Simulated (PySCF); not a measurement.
Gas-phase reaction: CH₂CF₂ + 2 CH₂F₂ ⇌ 6 F + C₄H₆ (cyclic)

Computed with PySCF and rigid-rotor harmonic-oscillator thermochemistry at 1 bar. † marks an energy on the PBE0/def2-TZVP geometry and frequencies; other levels use their own. MP2 freezes the core. Open shells (unrestricted): F (multiplicity 2, electronic degeneracy 6); the rest are closed-shell singlets. Spin-orbit splitting is ignored; it lowers the true energy and changes the entropy of F. B3LYP is the form with VWN-RPA correlation. MP2 isn't extrapolated to the basis-set limit; its ΔH°(298 K) is 1865.7 kJ in def2-SVP and 1963.8 kJ in def2-TZVPP. The harmonic model lacks anharmonicity and excited electronic states, which grow with temperature; levels with a mode under 35 cm⁻¹ are left out.

```json
[
 {"level": "B3LYP/def2-TZVP†", "ΔE electronic, kJ": "1912", "ΔH°(298 K), kJ": "1886", "ΔS°(298 K), J/K": "467", "ΔG°(1000 K), kJ": "1401"},
 {"level": "HF/def2-TZVP†", "ΔE electronic, kJ": "1190", "ΔH°(298 K), kJ": "1164", "ΔS°(298 K), J/K": "467", "ΔG°(1000 K), kJ": "678"},
 {"level": "MP2/def2-SVP†", "ΔE electronic, kJ": "1892", "ΔH°(298 K), kJ": "1866", "ΔS°(298 K), J/K": "467", "ΔG°(1000 K), kJ": "1380"},
 {"level": "PBE0/def2-QZVP†", "ΔE electronic, kJ": "1897", "ΔH°(298 K), kJ": "1871", "ΔS°(298 K), J/K": "467", "ΔG°(1000 K), kJ": "1386"},
 {"level": "PBE0/def2-SVP†", "ΔE electronic, kJ": "1925", "ΔH°(298 K), kJ": "1899", "ΔS°(298 K), J/K": "467", "ΔG°(1000 K), kJ": "1414"},
 {"level": "PBE0/def2-TZVP", "ΔE electronic, kJ": "1895", "ΔH°(298 K), kJ": "1869", "ΔS°(298 K), J/K": "467", "ΔG°(1000 K), kJ": "1383"},
 {"level": "ωB97M-V/def2-TZVP†", "ΔE electronic, kJ": "1927", "ΔH°(298 K), kJ": "1901", "ΔS°(298 K), J/K": "467", "ΔG°(1000 K), kJ": "1416"}
]
```
ΔH° is lowest at HF/def2-TZVP† and highest at ωB97M-V/def2-TZVP†. No reference value is set beside these.
